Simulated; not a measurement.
Surface energy of relaxed, unreconstructed slabs of fcc Ir (J/m²), each level at its own lattice constant:

| face | atoms in the slab | LDA | PBE | PBEsol |
|---|---|---|---|---|
| (100) | 8 | 3.49 | 2.88 | 3.32 |
| (110) | 12 | 3.56 | 2.91 | ? |
| (111) | 6 | 2.85 | 2.31 | 2.69 |

Q: Estimate the withheld value from the ratio of PBEsol and PBE on the other faces.

A: Ratios: (100) 1.153, (111) 1.165; mean 1.159. For the (110) face: 2.91 × 1.159 = 3.37 J/m². The run gives 3.38 J/m².

The lowest value belongs to the (111) face at every level.

Levels without +SOC have no spin–orbit coupling.

The program's density-functional and Hartree–Fock values are scalar-relativistic unless marked +SOC, with PAW data made under PBE.

The program is an electronic-structure code.
